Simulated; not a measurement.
**SiH₃Cl+ (doublet): trial inputs and their diagnosis**

2 inputs are run for SiH₃Cl+ (doublet) as typed; the log has to tell whether the result can be used and what must change.

The runs use an electronic-structure code, Gaussian basis; the settings change from run to run.

16 further runs of the same task are left out: 3 for a known fault of the program, 7 that didn't finish, 6 set aside as unsound or not needed.

### 1 What is computed

The geometry is a PBE0/def2-TZVP stationary point (not a proven minimum) of the parent state, kept for this charge and spin.

5 atoms, charge 1, spin multiplicity 2.

Atoms are counted from 1 here; the program's logs count them from 0.

Bond lengths: Si1–Cl2 2.054 Å, Si1–H3 1.481 Å, Si1–H4 1.481 Å, Si1–H5 1.481 Å. Angles: Cl2–Si1–H3 108.5°, Cl2–Si1–H4 108.5°, Cl2–Si1–H5 108.5°, H3–Si1–H4 110.4°, H3–Si1–H5 110.4°, H4–Si1–H5 110.4°.

### 2 Attempt 1

Contents of in.yaml:

```yaml
crystal:
  periodic: [false, false, false]
  atoms:
    - {symbol: Si, position_ang: [-1.072479, -0.007685, 0.003080]}
    - {symbol: Cl, position_ang: [0.981221, 0.007031, -0.002818]}
    - {symbol: H, position_ang: [-1.553167, 1.392849, 0.006592]}
    - {symbol: H, position_ang: [-1.534582, -0.714857, 1.219196]}
    - {symbol: H, position_ang: [-1.541592, -0.711165, -1.212494]}
basis:
  gaussian: {orbitals: cc-pVDZ}
total_charge: 1
magnetization: {spin_polarized: false, initial_magnetization: 1}
hamiltonian: {xc: pbe0}
correlation: {method: sc_nevpt2, electrons: outside_noble_gas, active_space: {window: {electrons: 3, orbitals: 3}}}
scf: {lower_state_search: full}
```

Started as:

```console
dft run in.yaml --threads 1 --pin off --events-out ev --progress --plain --max-ram 2393MiB
```

The log of the run:

```text
Error: invalid value for `correlation.active_space`: it starts from restricted Hartree–Fock orbitals; set hamiltonian.xc: hf without magnetization.spin_polarized
```

Wall time 0.03 s (1 thread of Arm Neoverse V1, shared host).

Diagnosis: The run was refused. An active space is asked on a functional's orbitals. Cure: start from Hartree-Fock.

### 3 Attempt 2

Contents of in.yaml:

```yaml
crystal:
  periodic: [false, false, false]
  atoms:
    - {symbol: Si, position_ang: [-1.072479, -0.007685, 0.003080]}
    - {symbol: Cl, position_ang: [0.981221, 0.007031, -0.002818]}
    - {symbol: H, position_ang: [-1.553167, 1.392849, 0.006592]}
    - {symbol: H, position_ang: [-1.534582, -0.714857, 1.219196]}
    - {symbol: H, position_ang: [-1.541592, -0.711165, -1.212494]}
basis:
  gaussian: {orbitals: STO-3G}
total_charge: 1
correlation: {method: fic_mrcisd_q, electrons: all, active_space: {window: {electrons: 3, orbitals: 3}}}
magnetization: {spin_polarized: true, initial_magnetization: 1}
```

Launched as before.

The log of the run:

```text
Error: invalid value for `correlation.active_space`: it starts from restricted Hartree–Fock orbitals; set hamiltonian.xc: hf without magnetization.spin_polarized
```

It took 0.03 s on 1 thread of Arm Neoverse V1, shared host.

Diagnosis: The run was refused. An active space is asked on unrestricted orbitals. Fix: drop spin_polarized: true.

### 4 Summary

```csv
attempt,level,ended,cause,time
1,"NEVPT2(3,3)/cc-pVDZ",refused,an active space is asked on a functional's orbitals,0.03 s
2,"MRCISD+Q(3,3)/STO-3G",refused,an active space is asked on unrestricted orbitals,0.03 s
```

2 refused.
